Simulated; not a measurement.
Reaction: B2F4 (difluoroboranyl(difluoro)borane, SMILES FB(F)B(F)F) → 2 BF2 (SMILES [B](F)F, doublet) (the B-B bond breaks)
Each species at its own B3LYP-D3(BJ)/def2-TZVP minimum, one conformer.

Wanted: bond dissociation energy (0 K, harmonic B3LYP-D3(BJ) zero-point energies), in kJ/mol. UHF or UKS for unpaired electrons; spin-orbit terms are left out. Correlated methods leave the cores frozen. Rows without X2C or -DK are non-relativistic. CBS(X,Y): correlation extrapolated as X^-3, Hartree-Fock from the larger set (Q,5: extrapolated as (X+1)exp(-9√X)). A bracket is a step between two methods taken in the basis named. Functionals run without relativity, which enters their misses. 'core' is core correlation in cc-pwCVTZ, 'X2C' scalar relativity in cc-pVTZ-DK, both at CCSD(T).

Compared with CCSD(T)/CBS(cc-pVQZ,cc-pV5Z) + [CCSDT(Q) - CCSD(T)]/cc-pVDZ + core + X2C.

Problem. Rank these levels by how close they come to it, closest first: MP2/CBS(cc-pVTZ,cc-pVQZ); CCSD/CBS(cc-pVQZ,cc-pV5Z); CCSD/CBS(cc-pVTZ,cc-pVQZ); PBE0/def2-TZVPD.

Solution. MP2/CBS(cc-pVTZ,cc-pVQZ) (425.5 kJ/mol, difference -2.4), CCSD/CBS(cc-pVTZ,cc-pVQZ) (424.2 kJ/mol, difference -3.7), CCSD/CBS(cc-pVQZ,cc-pV5Z) (421.7 kJ/mol, difference -6.2), PBE0/def2-TZVPD (407.5 kJ/mol, difference -20.4)
